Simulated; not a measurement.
CH$_{3}$Cl, charge -1, doublet, at the geometry of the source list (a state made from the parent by changing its charge; the spin is typed, not shown lowest) (a gas-phase anion, which may not be bound at this level); HF/6-31G* in the program.

The input:
Input:
```yaml
crystal:
  periodic: [false, false, false]
  atoms:
    - {symbol: C, position_ang: [-0.14950000, -0.00800000, -0.00390000]}
    - {symbol: Cl, position_ang: [1.62070000, 0.08660000, 0.04210000]}
    - {symbol: H, position_ang: [-0.43590000, -0.64780000, -0.83250000]}
    - {symbol: H, position_ang: [-0.49370000, -0.42530000, 0.93700000]}
    - {symbol: H, position_ang: [-0.54150000, 0.99450000, -0.14280000]}
basis:
  gaussian:
    orbitals: 6-31G*
    fitting: {mean_field: cc-pVTZ-JKFIT}
hamiltonian:
  xc: hf
total_charge: -1
magnetization: {spin_polarized: true, initial_magnetization: 1}
```

The log (banner, timings and long lists left out):

```
Functional definition: HF
290 factors; integrals over basis functions are off by at most 1.6e-1 eV
mean field evaluation 1: about -13575.4078 eV, gradient 1.2e1 eV
mean field evaluation 2: about -13576.1957 eV, gradient 5.3e0 eV
mean field evaluation 4: about -13576.4075 eV, gradient 8.9e-1 eV
mean field evaluation 8: about -13576.4731 eV, gradient 8.2e-3 eV
mean field -13576.47311733 eV, -498.9261845980 hartree, gradient 1.3e-5 eV, S^2 0.758942; 0 other end points of the search recorded, 0 dependent functions left out
reference -13576.47311733 eV, -498.9261845980 hartree; 14, 13 occupied and 26, 27 virtual orbitals, 290 factors
Total energy: -13576.47311733 eV, -498.9261845980 hartree
```
